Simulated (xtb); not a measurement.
# C3H6NO (SMILES [O]N1CCC1) at GFN1-xTB

What is the energy change on altering one bond length of C3H6NO at GFN1-xTB? 

The calculation is run with xtb 6.7.1.

15 further runs of the same task are left out: 15 set aside as unsound or not needed.

**1. The structure to begin with**

C3H6NO has 11 atoms, charge 0, and is taken as a doublet. As SMILES, `[O]N1CCC1`. The shape is that of a GFN2-xTB optimisation.

Bond lengths: O1–N2 1.261 Å, N2–C3 1.448 Å, C3–C4 1.536 Å, N2–C5 1.448 Å, C4–C5 1.536 Å, C3–H6 1.094 Å, C3–H7 1.093 Å, C4–H8 1.086 Å, C4–H9 1.086 Å, C5–H10 1.093 Å, C5–H11 1.094 Å. Some angles: O1–N2–C3 131.0°, O1–N2–C5 131.0°, C3–N2–C5 95.2°, N2–C3–C4 88.2°, C3–C4–C5 88.2°, N2–C5–C4 88.2°, N2–C3–H6 113.5°, N2–C3–H7 113.1°, C4–C3–H6 115.9°, C4–C3–H7 116.5°.

**2. Energy and forces at GFN1-xTB**

The input, in.coord:

```
$coord angs
    -0.5227200     1.8987600    -1.2377000  O
    -0.1076000     0.8892200    -0.6068200  N
     0.1652800     0.6950400     0.8024200  C
     0.1876200    -0.8186700     0.5411700  C
    -0.1761300    -0.5226700    -0.9219100  C
    -0.6354400     1.0559800     1.4549600  H
     1.1071300     1.1480500     1.1234100  H
     1.1608700    -1.2822300     0.6759300  H
    -0.5618400    -1.3835300     1.0884300  H
     0.5524300    -0.8297700    -1.6770300  H
    -1.1696100    -0.8501900    -1.2428700  H
$end
```

Command:

```sh
$ xtb in.coord -c 0 --uhf 1 --gfn 1 --grad -P 1 | tee xtb.out
```

What it wrote, shortened:

```text
* xtb version 6.7.1
[...]
          :  # basis functions                  32          :
[...]
          :  # electrons                        29          :
[...]
          :  Hamiltonian                  GFN1-xTB          :
[...]
          :  net charge                          0          :
          :  unpaired electrons                  1          :
[...]
   *** convergence criteria satisfied after 9 iterations ***
[...]
         ::                     SUMMARY                     ::
         :::::::::::::::::::::::::::::::::::::::::::::::::::::
         :: total energy             -17.339889688993 Eh    ::
         :: gradient norm              0.018559763251 Eh/a0 ::
         :: HOMO-LUMO gap              5.196914129316 eV    ::
         ::.................................................::
         :: SCC energy               -17.493018012533 Eh    ::
         :: -> electrostatic           0.052399852963 Eh    ::
         :: repulsion energy           0.156275514764 Eh    ::
         :: dispersion energy         -0.003147191224 Eh    ::
         :: halogen bond corr.         0.000000000000 Eh    ::
         :: add. restraining           0.000000000000 Eh    ::
         :: total charge               0.000000000000 e     ::
         :::::::::::::::::::::::::::::::::::::::::::::::::::::
[...]
        15        1.0000           -0.3378819              -9.1942 (HOMO)
        16                         -0.1468988              -3.9973 (LUMO)
[...]
     #   Z sym  total        # sym  WBO       # sym  WBO       # sym  WBO
 ---------------------------------------------------------------------------
     1   8 O    1.651 --     2 N    1.452
     2   7 N    3.383 --     1 O    1.452     5 C    0.940     3 C    0.940
     3   6 C    3.969 --     4 C    1.008     7 H    0.968     6 H    0.965
                             2 N    0.940
     4   6 C    3.994 --     3 C    1.008     5 C    1.008     8 H    0.983
                             9 H    0.982
     5   6 C    3.969 --     4 C    1.008    10 H    0.968    11 H    0.965
                             2 N    0.940
     6   1 H    1.004 --     3 C    0.965
     7   1 H    1.008 --     3 C    0.968
     8   1 H    1.004 --     4 C    0.983
     9   1 H    1.004 --     4 C    0.982
    10   1 H    1.008 --     5 C    0.968
[...]
          | TOTAL ENERGY              -17.339889688993 Eh   |
          | GRADIENT NORM               0.018559763251 Eh/α |
          | HOMO-LUMO GAP               5.196914129316 eV   |
           -------------------------------------------------
[...]
```

Standard error:

```text
normal termination of xtb
```

It took 0.029 s on 1 thread of Intel Xeon 6975P-C (Granite Rapids), shared host.

**3. The distorted shape at the same level**

The input, mol.xyz:

```xyz
11

O      0.27209000     2.16078500    -0.98092400
N      0.68721000     1.15124500    -0.35004400
C      0.96009000     0.95706500     1.05919600
C      0.98243000    -0.55664500     0.79794600
C      0.61868000    -0.26064500    -0.66513400
H      0.15937000     1.31800500     1.71173600
H      1.90194000     1.41007500     1.38018600
H      1.95568000    -1.02020500     0.93270600
H      0.23297000    -1.12150500     1.34520600
H      1.34724000    -0.56774500    -1.42025400
H     -1.16961000    -0.85019000    -1.24287000
```

Command:

```sh
$ xtb mol.xyz --gfn 1 --grad --chrg 0 -u 1 | tee xtb.out
```

What it wrote, shortened:

```text
* xtb version 6.7.1
[...]
          :  # basis functions                  32          :
[...]
          :  # electrons                        29          :
[...]
          :  Hamiltonian                  GFN1-xTB          :
[...]
          :  net charge                          0          :
          :  unpaired electrons                  1          :
[...]
   *** convergence criteria satisfied after 11 iterations ***
[...]
         ::                     SUMMARY                     ::
         :::::::::::::::::::::::::::::::::::::::::::::::::::::
         :: total energy             -17.231308179151 Eh    ::
         :: gradient norm              0.080503137132 Eh/a0 ::
         :: HOMO-LUMO gap              1.756769068068 eV    ::
         ::.................................................::
         :: SCC energy               -17.368159861245 Eh    ::
         :: -> electrostatic           0.046466531177 Eh    ::
         :: repulsion energy           0.140243087395 Eh    ::
         :: dispersion energy         -0.003391405301 Eh    ::
         :: halogen bond corr.         0.000000000000 Eh    ::
         :: add. restraining           0.000000000000 Eh    ::
         :: total charge               0.000000000000 e     ::
         :::::::::::::::::::::::::::::::::::::::::::::::::::::
[...]
        15        1.0000           -0.3666678              -9.9775 (HOMO)
        16                         -0.3021077              -8.2208 (LUMO)
[...]
          | TOTAL ENERGY              -17.231308179151 Eh   |
          | GRADIENT NORM               0.080503137132 Eh/α |
          | HOMO-LUMO GAP               1.756769068068 eV   |
           -------------------------------------------------
[...]
```

Standard error:

```text
normal termination of xtb
```

Run time: 0.03 s. Hardware: 1 thread of Intel Xeon 6975P-C (Granite Rapids), shared host.

**4. Results**

At GFN1-xTB:

| quantity | value |
| --- | --- |
| first shape: total energy | -17.33989 Eh |
| first shape: dipole moment | 5.17 D |
| first shape: HOMO energy (partly filled) | -9.19 eV |
| first shape: LUMO energy | -4.00 eV |
| first shape: dispersion energy | -8.26 kJ/mol |
| first shape: largest force on an atom | 0.551 eV/Å |
| distorted shape: total energy | -17.23131 Eh |
| distorted shape: dipole moment | 4.96 D |
| distorted shape: HOMO energy (partly filled) | -9.98 eV |
| distorted shape: LUMO energy | -8.22 eV |
| distorted shape: dispersion energy | -8.90 kJ/mol |
| distorted shape: largest force on an atom | 2.761 eV/Å |
| energy change with the C5–H11 bond stretched from 1.094 to 1.970 Å | 2.955 eV |

What this shows: With the C5–H11 bond stretched from 1.094 to 1.970 Å the energy rises by 2.95 eV (285 kJ/mol). The first shape isn't relaxed at this level, so the change isn't measured from a minimum. The largest force (first shape) is 0.55 eV/Å: the shape isn't a stationary point for this species at this level. Mulliken charges (distorted shape) run from -0.46 on O1 to +0.22 on N2.
